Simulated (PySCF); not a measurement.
Screening by computed properties: pick the candidate that meets the target.

Each SMILES stands for a single optimised conformer of the isolated species (atoms past krypton carry core potentials, spin–orbit coupling is left out). Electronic properties by PySCF.

The conformers computed, where there is a choice (atom-mapped SMILES and torsion angles):
- `[CH3:1][O:2][GeH2:3][F:4]`: C1–O2–Ge3–F4 -171°
- `[CH3:1][C:2](=[S:3])[CH2:4][O:5][SiH3:6]`: C1–C2–C4–O5 -5°, C2–C4–O5–Si6 180°
- `[CH3:1][NH:2][BH:3][NH2:4]`: C1–N2–B3–N4 180°, H–N4–B3–N2 180°, H–N4–B3–N2 0°

Task: Wanted: vertical ionisation energy between 7.8 eV and 10 eV (ΔSCF CAM-B3LYP/def2-SVPD) and HOMO–LUMO gap above 9.2 eV (CAM-B3LYP/def2-SVPD), at PBE0-D3(BJ)/def2-SVP geometries. Which candidate meets both?
A. `C[O][GeH2][F]` (CH5FGeO)
B. `c1ccc2cscc2c1` (C8H6S)
C. `CNC` (C2H7N)
D. `[I][Cu]<-[c-]1[nH]cc[nH+]1` (C3H4CuIN2)
E. `CS` (CH4S)

Result: C. Computed values:
```csv
species,vertical ionisation energy,HOMO–LUMO gap
c1ccc2cscc2c1 (C8H6S),7.66 eV,6.44 eV
[I][Cu]<-[c-]1[nH]cc[nH+]1 (C3H4CuIN2),7.88 eV,7.24 eV
CNC (C2H7N),8.86 eV,9.23 eV
CS (CH4S),9.47 eV,9.13 eV
C[O][GeH2][F] (CH5FGeO),10.67 eV,10.36 eV
```

Task: Wanted: static isotropic polarisability between 40 au and 70 au (CAM-B3LYP/def2-SVPD) and lowest singlet excitation above 6.4 eV (TDDFT CAM-B3LYP/def2-SVPD), at PBE0-D3(BJ)/def2-SVP geometries. Which candidate meets both?
A. `CC(=S)CO[SiH3]` (C3H8OSSi)
B. `C[O][GeH2][F]` (CH5FGeO)
C. `CNC` (C2H7N)
D. `[I][Cu]<-[c-]1[nH]cc[nH+]1` (C3H4CuIN2)

Result: B. Computed values:
```
                               species  static isotropic polarisability  lowest singlet excitation
                           CNC (C2H7N)                          37.4 au                    5.90 eV
               C[O][GeH2][F] (CH5FGeO)                          46.7 au                    6.86 eV
             CC(=S)CO[SiH3] (C3H8OSSi)                          90.3 au                    2.62 eV
[I][Cu]<-[c-]1[nH]cc[nH+]1 (C3H4CuIN2)                         111.9 au                    4.64 eV
```

Task: Wanted: smallest rotational constant above 10 GHz (PBE0-D3(BJ)/def2-SVP) and dipole moment below 3 D (CAM-B3LYP/def2-SVPD), at PBE0-D3(BJ)/def2-SVP geometries. Which candidate meets both?
A. `CNBN` (CH7BN2)
B. `CNC` (C2H7N)
C. `O(CC(C)=S)[SiH3]` (C3H8OSSi)
D. `[F][GeH2][O]C` (CH5FGeO)
E. `CS` (CH4S)

Result: E. Computed values:
| species | smallest rotational constant | dipole moment |
| --- | --- | --- |
| O(CC(C)=S)[SiH3] (C3H8OSSi) | 0.841 GHz | 2.60 D |
| [F][GeH2][O]C (CH5FGeO) | 2.486 GHz | 3.33 D |
| CNBN (CH7BN2) | 3.509 GHz | 1.39 D |
| CNC (C2H7N) | 8.280 GHz | 0.96 D |
| CS (CH4S) | 12.411 GHz | 1.58 D |

Wall time of the runs: PBE0-D3(BJ)/def2-SVP geometry optimisation (5 runs, 6 to 14 atoms), 2.5 to 54 s each; TDDFT CAM-B3LYP/def2-SVPD (7 runs, 6 to 15 atoms), 4.8 s to 3.8 min each. They ran on one thread of various AMD EPYC and Arm Neoverse processors (where recorded). This isn't a like-for-like benchmark. Some hosts were shared with other jobs, which can slow a run.
